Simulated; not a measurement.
Compare A (`C#CCCC`) with its isomer B (`C=C/C=C\C`).

Program: an electronic-structure code. Geometries: PBE0-D4/def2-TZVP. ΔE: electronic, gas phase. CCSD(T)/CBS adds triple-zeta CCSD(T) − MP2 to the extrapolated MP2 energy (def2 sets, frozen cores). Functionals use def2-TZVPP. B3LYP here is the variant with VWN-RPA as its local correlation; programs differ in this. Each species was taken in one conformer, which may not be the lowest.

(1) Which is lower in electronic energy at CCSD(T)/CBS, and by how much? (Best estimate.)

(2) Give E(B) − E(A) in kJ/mol with PBE-D4, BLYP-D4, CCSD/def2-TZVPP, PBE0-D4, B3LYP, CCSD(T)/def2-SVP, r2SCAN-D4. (Estimate.)

(3) Does the order hold for the free energy at 298.15 K (harmonic terms from PBE0-D4)? (Best estimate.)

Largest T1 diagnostic: 0.011.

Results:

(1) The program gave: B, by 60.7 kJ/mol.

(2) Computed: PBE-D4 -78.2, BLYP-D4 -79.8, CCSD/def2-TZVPP -57.7, PBE0-D4 -72.9, B3LYP -73.3, CCSD(T)/def2-SVP -62.5, r2SCAN-D4 -75.3. None reverses the order clearly.

(3) Computed: Yes: G(B) − G(A) = -59.7 kJ/mol, for one conformer each.

From BLYP to BHLYP (50 % exact exchange), in def2-TZVPP and without D4, E(B) − E(A) moves by +7.9 kJ/mol. Leaving LDA and LC-ωPBE aside and taking each functional with its dispersion term where it has one, the values, not all of them listed here, spread over 19.6 kJ/mol, from BLYP-D4 to ωB97X-V.

Wall times of runs on species here (13 atoms): BLYP-D4/def2-TZVPP single point (2 runs), 1.8 to 2.2 s each; PBE-D4/def2-TZVPP single point (2 runs), 2.2 to 2.6 s each; wB97X-V/def2-TZVPP single point (2 runs), 6 to 7 s each; CCSD(T)/def2-TZVPP single point (2 runs), 2.5 to 2.9 min each. They ran on 4 threads of Arm Neoverse V1 or Arm Neoverse V2. The hosts were shared, and the program was a development build.
